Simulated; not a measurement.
## Reading a saddle point

A first-order saddle point of CH6FSi, doublet, PBE0-D4/def2-TZVP, with one imaginary mode of 963i cm⁻¹:

```xyz
9
angstrom
H 0.0901 -0.1240 0.0313
Si -0.4521 1.2068 0.7584
F -1.3500 1.9991 -0.3104
C 0.5469 -1.3945 -0.8133
H 0.6597 2.1034 1.1733
H -1.3128 0.8865 1.9282
H 0.2844 -2.1973 -0.1340
H -0.0708 -1.2886 -1.6975
H 1.6045 -1.1915 -0.9360
```

Computed with an electronic-structure code (basis: def2-TZVPP and def2-QZVPP); correlated methods freeze the cores; orbitals are unrestricted. Extrapolation: Hartree–Fock as exp(−7.88 √X), correlation as X^−2.97.

(1) Which contacts change along the imaginary mode, and what lies on either side? (Judge from chemistry; the calculation decides.)

(2) Which side is lower, and how far does the saddle lie above each? (To be estimated.)

The T1 diagnostic stays at or below 0.015. ⟨S²⟩ of the unrestricted Hartree–Fock references: 0.75 to 0.78 (a pure state has 0.75). The start structure is not quite a true minimum (one mode of 42i cm⁻¹). The end structure is not quite a true minimum (one mode of 29i cm⁻¹).

## Answers

(1) The calculation gives: The step is SiH₃F ([F][SiH3]) + CH₃ → SiH₂F ([F][SiH2]) + CH₄, with the molecules in contact on both sides. Shortening one way: H1–C4; lengthening the same way: H1–Si2.
| pair | one side (Å) | saddle (Å) | other side (Å) |
| --- | --- | --- | --- |
| H1–C4 | 3.38 | 1.59 | 1.09 |
| H1–Si2 | 1.48 | 1.61 | 3.66 |

(2) The calculation gives: The side with H1–C4 short is lower by 0.551 eV; the saddle lies 1.013 eV above it and 0.462 eV above the other (CCSD(T) at an estimated basis limit (MP2 extrapolated from triple and quadruple zeta, plus CCSD(T) − MP2 in triple zeta); electronic energies).

Radical steps of this kind take place in plasma deposition and etching.

Labels in which every atom is bracketed show which atoms are joined, not bond orders.

For scale, one of the runs: CCSD(T)/def2-TZVPP, 188 basis functions (an equivalent command: `dft run in.yaml --threads 4`). The run took 74 s on 4 CPU threads (shared host), with 5 GiB of host memory at its peak.
